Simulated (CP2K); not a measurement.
# C3H4O (SMILES OC1C=C1) at MNDO

What is the energy difference between two shapes of C3H4O at MNDO? 

Program for the calculation: CP2K 2026.2.

1 further run of the same task is left out (set aside as unsound or not needed).

### 1 The molecule

C3H4O has 8 atoms, charge 0, and is taken as a singlet. SMILES: `OC1C=C1`. Geometry: relaxed at PBE0-D4/def2-TZVP. This is one conformer, not always the lowest.

Bond lengths: O1–C2 1.406 Å, C2–C3 1.467 Å, C2–C4 1.481 Å, C3–C4 1.296 Å, O1–H5 0.961 Å, C2–H6 1.092 Å, C3–H7 1.078 Å, C4–H8 1.078 Å. Some angles: O1–C2–C3 117.2°, O1–C2–C4 120.1°, C3–C2–C4 52.2°, C2–C3–C4 64.5°, C2–C4–C3 63.4°, O1–C2–H6 112.4°, C3–C2–H6 121.0°, C4–C2–H6 121.3°, C2–O1–H5 108.3°, C2–C3–H7 146.1°.

### 2 The energy at MNDO

job.inp

```
&GLOBAL
  PROJECT job
  RUN_TYPE ENERGY
  PRINT_LEVEL MEDIUM
&END GLOBAL

&FORCE_EVAL
  METHOD Quickstep
  &DFT
    CHARGE 0
    MULTIPLICITY 1
    &QS
      METHOD MNDO
      EPS_DEFAULT 1.0E-10
      &SE
        &COULOMB
          CUTOFF [angstrom] 50
          RC_RANGE [angstrom] 0
        &END COULOMB
        &EXCHANGE
          CUTOFF [angstrom] 50
          RC_RANGE [angstrom] 0
        &END EXCHANGE
      &END SE
    &END QS
    &POISSON
      PERIODIC NONE
      POISSON_SOLVER ANALYTIC
    &END POISSON
    &SCF
      SCF_GUESS ATOMIC
      EPS_SCF 1.0E-06
      MAX_SCF 150
      ADDED_MOS 4
      &DIAGONALIZATION
        ALGORITHM STANDARD
      &END DIAGONALIZATION
      &MIXING
        METHOD DIRECT_P_MIXING
        ALPHA 0.4
      &END MIXING
    &END SCF
    &PRINT
      &MOMENTS
        PERIODIC F
        REFERENCE COM
        MAX_MOMENT 1
      &END MOMENTS
      &MO ON
        ENERGIES T
        OCCUPATION_NUMBERS T
        NDIGITS 6
        &EACH
          QS_SCF 0
        &END EACH
        ADD_LAST NUMERIC
      &END MO
      &HIRSHFELD OFF
      &END HIRSHFELD
    &END PRINT
  &END DFT
  &SUBSYS
    &CELL
      ABC [angstrom] 13.5 13.2 12
      PERIODIC NONE
    &END CELL
    &COORD
      O      5.847400     7.754750     5.004700
      C      6.386700     7.302250     6.222000
      C      7.473300     6.318550     6.151100
      C      6.333400     5.863350     6.567900
      H      5.003100     8.175250     5.186800
      H      6.374800     8.072950     6.995300
      H      8.496900     6.135350     5.868100
      H      5.733500     5.024750     6.881200
    &END COORD
  &END SUBSYS
&END FORCE_EVAL
```

On the command line:

```sh
OMP_NUM_THREADS=1 cp2k.psmp job.inp > job.out
```

Standard output:

```text
CP2K| version string:                                       CP2K version 2026.2
[...]
 GLOBAL| Method name                                                        CP2K
[...]
 GLOBAL| Run type                                                         ENERGY
[...]
                             - Atoms:                                          8
[...]
                             - Spherical basis functions:                     20
[...]
 Number of electrons:                                                         22
[...]
     1 P_Mix/Diag. 0.40E+00    0.0     0.78765192       -21.2471176973 -2.12E+01
[...]
    15 DIIS/Diag.  0.30E-06    0.0     0.00000081       -27.9180010141 -2.27E-11
  *** SCF run converged in    15 steps ***
  Core-core repulsion energy [eV]:                           1360.04524251178282
  Core Hamiltonian energy [eV]:                             -1213.61929057151224
  Two-electron integral energy [eV]:                        -1812.22678808477258
  Electronic energy [eV]:                                   -2119.73268461389853
  Total energy [eV]:                                         -759.68744210211548
  Atomic reference energy [eV]:                               760.84704955907000
  Heat of formation [kcal/mol]:                                26.74118534602430
[...]
 SE_DIPOLE| Moment [Debye]          0.42522650       0.30435753      -1.39730227
 SE_DIPOLE| Derivative [a.u.]       0.00000000       0.00000000       0.00000000
 ENERGY| Total FORCE_EVAL ( QS ) energy [hartree]            -27.918001014089434
[...]
```

Wall time 0.4 s (1 thread of Arm Neoverse N1, shared host); peak memory 0.14 GiB.

### 3 The distorted shape

job.inp

```
&GLOBAL
    PROJECT_NAME job
    RUN_TYPE ENERGY
    PRINT_LEVEL MEDIUM
&END

&FORCE_EVAL
    METHOD Quickstep
    &DFT
        &QS
            METHOD MNDO
            EPS_DEFAULT 1.0E-10
            &SE
                &COULOMB
                    CUTOFF [angstrom] 50
                    RC_RANGE [angstrom] 0
                &END
                &EXCHANGE
                    CUTOFF [angstrom] 50
                    RC_RANGE [angstrom] 0
                &END
            &END
        &END
        &POISSON
            PERIODIC NONE
            POISSON_SOLVER ANALYTIC
        &END
        &SCF
            SCF_GUESS ATOMIC
            EPS_SCF 1.0E-06
            MAX_SCF 150
            ADDED_MOS 4
            &DIAGONALIZATION
                ALGORITHM STANDARD
            &END
            &MIXING
                METHOD DIRECT_P_MIXING
                ALPHA 0.4
            &END
        &END
        &PRINT
            &MOMENTS
                PERIODIC F
                REFERENCE COM
                MAX_MOMENT 1
            &END
            &MO ON
                ENERGIES T
                OCCUPATION_NUMBERS T
                NDIGITS 6
                &EACH
                    QS_SCF 0
                &END
                ADD_LAST NUMERIC
            &END
            &HIRSHFELD OFF
            &END
        &END
    &END
    &SUBSYS
        &CELL
            ABC 13.4 13 12.1
            PERIODIC NONE
        &END
        &COORD
            O      5.885248     7.610556     5.008578
            C      6.367681     7.219592     6.252022
            C      7.447268     6.272510     6.301662
            C      6.276250     5.771518     6.730470
            H      4.994482     7.998886     5.329106
            H      6.268598     7.942760     7.091422
            H      8.405518     6.066050     6.046292
            H      5.519210     5.001114     6.952016
        &END
    &END
&END
```

On the command line:

```sh
OMP_NUM_THREADS=1 cp2k.psmp job.inp > job.out
```

Standard output:

```text
CP2K| version string:                                       CP2K version 2026.2
[...]
 GLOBAL| Method name                                                        CP2K
[...]
 GLOBAL| Run type                                                         ENERGY
[...]
                             - Atoms:                                          8
[...]
                             - Spherical basis functions:                     20
[...]
 Number of electrons:                                                         22
[...]
     1 P_Mix/Diag. 0.40E+00    0.0     0.78549140       -21.3135094518 -2.13E+01
[...]
    16 DIIS/Diag.  0.12E-06    0.0     0.00000021       -27.9011489005 -2.78E-12
  *** SCF run converged in    16 steps ***
  Core-core repulsion energy [eV]:                           1357.07063463334748
  Core Hamiltonian energy [eV]:                             -1210.22294070786279
  Two-electron integral energy [eV]:                        -1812.15313339001909
  Electronic energy [eV]:                                   -2116.29950740287222
  Total energy [eV]:                                         -759.22887276952497
  Atomic reference energy [eV]:                               760.84704955907000
  Heat of formation [kcal/mol]:                                37.31604621231609
[...]
 SE_DIPOLE| Moment [Debye]          0.67130050       0.31587349      -1.27252076
 SE_DIPOLE| Derivative [a.u.]       0.00000000       0.00000000       0.00000000
 ENERGY| Total FORCE_EVAL ( QS ) energy [hartree]            -27.901148900466403
[...]
```

Wall time 0.4 s (1 thread of Arm Neoverse N1, shared host); peak memory 0.14 GiB.

### 4 Outcome

At MNDO:

```
                              quantity          value
             first shape: total energy   -27.91800 Eh
            first shape: dipole moment         1.49 D
              first shape: HOMO energy      -10.42 eV
              first shape: LUMO energy        0.96 eV
            first shape: HOMO–LUMO gap       11.38 eV
        first shape: heat of formation  26.7 kcal/mol
         distorted shape: total energy   -27.90115 Eh
        distorted shape: dipole moment         1.47 D
          distorted shape: HOMO energy      -10.10 eV
          distorted shape: LUMO energy        0.73 eV
        distorted shape: HOMO–LUMO gap       10.82 eV
    distorted shape: heat of formation  37.3 kcal/mol
energy change with the atoms displaced       0.459 eV
```

In words: With the atoms displaced the energy rises by 0.46 eV (44.2 kJ/mol). The first shape isn't relaxed at this level, so the change isn't measured from a minimum.
